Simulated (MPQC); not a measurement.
**AlHSF (SMILES [F][Al][SH]): levels of theory compared**

Wanted: a comparison of 4 runs (UHF/STO-3G, UHF/def2-SVP, UPBE/cc-pVDZ, UPBE0/def2-SVP) of AlHSF. 

The results are computed with MPQC 2.3.1.

1 further run of the same task is left out (it didn't finish).

## 1. The system as given

AlHSF has 4 atoms, charge 0, and is taken as a doublet. As SMILES, `[F][Al][SH]`. The shape comes from GFN2-xTB, which is rough for such elements, and wasn't checked as a minimum.

Bond lengths: F1–Al2 1.658 Å, Al2–S3 2.241 Å, S3–H4 1.329 Å. Angles: F1–Al2–S3 120.8°, Al2–S3–H4 91.2°.

## 2. Energy and forces at UHF/STO-3G (run 1)

Contents of run.in:

```
% AlFHS
molecule<Molecule>: (
  symmetry = c1
  unit = angstrom
  { atoms geometry } = {
    F  [ -1.699220 -0.299420 0.823290 ]
    Al [ -0.621040 0.881040 0.384440 ]
    S  [ 1.308160 0.356530 -0.627160 ]
    H  [ 1.012090 -0.938150 -0.580580 ]
  }
)
basis<GaussianBasisSet>: (
  name = "STO-3G"
  molecule = $:molecule
  basisdir = "."
  puream = yes
)
mpqc: (
  checkpoint = no
  savestate = no
  restart = no
  do_energy = yes
  do_gradient = yes
  optimize = no
  mole<UHF>: (
    molecule = $:molecule
    basis = $:basis
    total_charge = 0
    multiplicity = 2
    memory = 1000000000
    print_evals = yes
    print_npa = yes
    maxiter = 120
    value_accuracy = 1e-08
    guess_wavefunction<ExtendedHuckelWfn>: (
      molecule = $:molecule
      total_charge = 0
      multiplicity = 2
      basis<GaussianBasisSet>: (
        name = "STO-3G"
        molecule = $:molecule
      )
    )
  )
)
```

The basis set STO-3G is read from a file made from the Basis Set Exchange's data (not shown).

Launch:

```bash
$ mpqc -o run.out run.in
```

The log of the run:

```text
MPQC: Massively Parallel Quantum Chemistry
[...]
  USCF::init: total charge = 0
[...]
  iter     1 energy = -701.2290977011 delta = 5.92337e-01
[...]
  <S^2>      = 0.759403
  total scf energy = -730.8187585831
[...]
Value of the MolecularEnergy: -730.8187585831
  Gradient of the MolecularEnergy:
      1   -0.0224978130
      2   -0.0106763669
      3    0.0103355708
      4   -0.0108082002
      5    0.0082400951
      6    0.0061753167
      7    0.0381998018
      8   -0.0002211504
      9   -0.0192030352
     10   -0.0048937886
     11    0.0026574222
     12    0.0026921477
[...]
      symmetry = c1
[...]
      nbasis = 24
[...]
    nalpha = 20
    nbeta = 19
[...]
```

Wall time 0.26 s (1 thread of Arm Neoverse V1, shared host).

## 3. Energy and forces at UHF/def2-SVP (run 2)

Contents of input.in:

```
% AlFHS
molecule<Molecule>: (
  symmetry = c1
  unit = angstrom
  { atoms geometry } = {
    F  [ -1.699220    -0.299420     0.823290 ]
    Al [ -0.621040     0.881040     0.384440 ]
    S  [ 1.308160     0.356530    -0.627160 ]
    H  [ 1.012090    -0.938150    -0.580580 ]
  }
)
basis<GaussianBasisSet>: (
  name = "def2-SVP"
  molecule = $:molecule
  basisdir = "."
  puream = yes
)
mpqc: (
  checkpoint = no
  savestate = no
  restart = no
  do_energy = yes
  do_gradient = yes
  optimize = no
  mole<UHF>: (
    molecule = $:molecule
    basis = $:basis
    total_charge = 0
    multiplicity = 2
    memory = 1000000000
    print_evals = yes
    print_npa = yes
    maxiter = 120
    value_accuracy = 1e-08
    guess_wavefunction<UHF>: (
      molecule = $:molecule
      total_charge = 0
      multiplicity = 2
      memory = 1000000000
      value_accuracy = 1e-3
      basis<GaussianBasisSet>: (
        name = "3-21G"
        molecule = $:molecule
      )
    )
  )
)
```

The basis set def2-SVP is read from a file made from the Basis Set Exchange's data (not shown).

Launch:

```bash
$ mpqc input.in > input.out
```

The log of the run:

```text
MPQC: Massively Parallel Quantum Chemistry
[...]
      USCF::init: total charge = 0
[...]
      iter     1 energy = -732.3988953039 delta = 2.72756e-01
[...]
  <S^2>      = 0.754179
  total scf energy = -739.2752863496
[...]
Value of the MolecularEnergy: -739.2752863496
  Gradient of the MolecularEnergy:
      1   -0.0038001587
      2    0.0016274305
      3    0.0020077037
      4   -0.0062607607
      5   -0.0044125359
      6    0.0028237254
      7    0.0118022527
      8   -0.0044935775
      9   -0.0063208415
     10   -0.0017413333
     11    0.0072786829
     12    0.0014894125
[...]
      symmetry = c1
[...]
      nbasis = 55
[...]
    nalpha = 20
    nbeta = 19
[...]
```

It took 3.9 s on 1 thread of Arm Neoverse V1, shared host; peak memory 0.18 GiB.

Run 3 isn't shown in full; the table further down has it.

## 4. Energy and gradient at UPBE0/def2-SVP (run 4)

Contents of mol.in:

```
% AlFHS
molecule<Molecule>: (
   symmetry = c1
   unit = angstrom
   { atoms geometry } = {
      F  [ -1.699220 -0.299420 0.823290 ]
      Al [ -0.621040 0.881040 0.384440 ]
      S  [ 1.308160 0.356530 -0.627160 ]
      H  [ 1.012090 -0.938150 -0.580580 ]
   }
)
basis<GaussianBasisSet>: (
   name = "def2-SVP"
   molecule = $:molecule
   basisdir = "."
   puream = yes
)
mpqc: (
   checkpoint = no
   savestate = no
   restart = no
   do_energy = yes
   do_gradient = yes
   optimize = no
   mole<UKS>: (
      molecule = $:molecule
      basis = $:basis
      total_charge = 0
      multiplicity = 2
      memory = 1000000000
      print_evals = yes
      print_npa = yes
      maxiter = 120
      value_accuracy = 1e-08
      functional<SumDenFunctional>: (
         a0 = 0.25
         coefs = [ 0.75 1 ]
         funcs: [ <PBEXFunctional>: () <PBECFunctional>: () ]
      )
      integrator<RadialAngularIntegrator>: ( grid = xfine )
      guess_wavefunction<ExtendedHuckelWfn>: (
         molecule = $:molecule
         total_charge = 0
         multiplicity = 2
         basis<GaussianBasisSet>: (
            name = "STO-3G"
            molecule = $:molecule
         )
      )
   )
)
```

The basis set def2-SVP is read from a file made from the Basis Set Exchange's data (not shown).

Launch:

```bash
$ mpqc -o mol.out mol.in
```

The log of the run:

```text
MPQC: Massively Parallel Quantum Chemistry
[...]
  USCF::init: total charge = 0
[...]
  Integrated electron density error = -0.004522663331
  iter     1 energy = -718.6528864516 delta = 1.93370e-01
  Integrated electron density error = -0.000582323334
  iter     2 energy = -736.3170233135 delta = 1.29395e-01
[...]
  Integrated electron density error = -0.000003962237
  iter    30 energy = -740.5084955144 delta = 2.84153e-08
  Integrated electron density error = -0.000003962236
  iter    31 energy = -740.5084955169 delta = 1.91471e-08
  Integrated electron density error = -0.000003962236
  iter    32 energy = -740.5084955169 delta = 1.00860e-08
[...]
  <S^2>      = 0.752268
  total scf energy = -740.5084955169
[...]
  Integrated electron density error = -0.000003965173
  Total Gradient:
[...]
Value of the MolecularEnergy: -740.5084955169
  Gradient of the MolecularEnergy:
      1    0.0026285025
      2    0.0064991186
      3   -0.0007906789
      4   -0.0104850699
      5   -0.0069410254
      6    0.0047006008
      7    0.0055219370
      8   -0.0136780093
      9   -0.0038850197
     10    0.0023346304
     11    0.0141199161
     12   -0.0000249023
[...]
        symmetry = c1
[...]
        nbasis = 55
[...]
      nalpha = 20
      nbeta = 19
[...]
```

Run time: 44 s. Hardware: 1 thread of Arm Neoverse V1, shared host; peak memory 0.23 GiB.

## 5. All runs side by side

```
run           level  starting guess  integration grid  energy (Eh)   ⟨S²⟩  largest force (eV/Å)  wall time
  1      UHF/STO-3G   huckel STO-3G                 –  -730.818759  0.759                 2.199     0.26 s
  2    UHF/def2-SVP           3-21G                 –  -739.275286  0.754                 0.726      3.9 s
  3    UPBE/cc-pVDZ          STO-3G             xfine  -740.735778  0.752                 1.618       92 s
  4  UPBE0/def2-SVP   huckel STO-3G             xfine  -740.508496  0.752                 0.784       44 s
```

## 6. What came out

| quantity | value |
| --- | --- |
| run 4: total energy | -740.50850 Eh |
| run 4: ⟨S²⟩ | 0.752 |
| run 4: largest force on an atom | 0.784 eV/Å |

**Reading.** Totals of different functionals can't be ranked against each other. In run 1 the basis is minimal, so the values are rough. All runs together took 2.3 min, the longest 92 s.
